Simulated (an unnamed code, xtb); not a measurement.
System: SiH3, net charge 0, doublet state. SMILES: [SiH3]

Atoms: Si1, H2, H3, H4. Bonds: Si1-H2, Si1-H3, Si1-H4.

Optimised bond lengths (Å) and angles (degrees) at several levels: GFN2-xTB with xtb; SVWN5/def2-TZVP with the unnamed code; B3LYP-D3(BJ)/def2-TZVP with the unnamed code.

```
coordinate  GFN2-xTB  SVWN5/def2-TZVP  B3LYP-D3(BJ)/def2-TZVP
----------  --------  ---------------  ----------------------
Si1-H2         1.449            1.495                       ?
H2-Si1-H3      115.3            111.4                       ?
```

Question: Some entries are withheld; supply them.

Answer: 
- Si1-H2, B3LYP-D3(BJ)/def2-TZVP: 1.483
- H2-Si1-H3, B3LYP-D3(BJ)/def2-TZVP: 111.0
